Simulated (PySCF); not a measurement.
Gas-phase reaction: vinylsilane + 4 CH3SiF3 = c-Si3H6 + 6 CH2F + 2 SiF3

Energies from PySCF, thermal terms from the rigid-rotor harmonic-oscillator model, ideal gas at 1 bar. † marks an energy on the PBE0/def2-TZVP geometry and frequencies; other levels use their own. MP2 freezes the core. 6-31G* has spherical d functions here. Open shells (unrestricted): CH2F (multiplicity 2), SiF3 (multiplicity 2); the rest are closed-shell singlets. c-Si3H6, CH2F: computed as isolated molecules; such fragments, hydroxides, amides, oligomers or adducts are transient or little studied in the gas. MP2 isn't extrapolated to the basis-set limit; its ΔH°(298 K) is 2989.6 kJ in def2-SVP and 3163.8 kJ in def2-TZVPP. The harmonic model lacks anharmonicity and excited electronic states, which grow with temperature; levels with a mode under 35 cm⁻¹ are left out. Internal rotation in vinylsilane, CH3SiF3 is treated as a harmonic vibration of one conformer, which makes the entropy rough.

| level | ΔE electronic, kJ | ΔH°(298 K), kJ | ΔS°(298 K), J/K | ΔG°(600 K), kJ |
|---|---|---|---|---|
| BLYP/def2-TZVP† | 2900 | 2821 | 743 | 2375 |
| HF/6-31G* | 2762 | 2685 | 730 | 2247 |
| MP2/def2-SVP† | 3068 | 2990 | 743 | 2543 |
| MP2/def2-TZVPP† | 3243 | 3164 | 743 | 2717 |
| PBE/def2-SVP | 2828 | 2752 | 732 | 2312 |
| r2SCAN/def2-TZVP† | 2986 | 2907 | 743 | 2461 |
ΔH° is lowest at HF/6-31G* and highest at MP2/def2-TZVPP†. No reference value is set beside these.
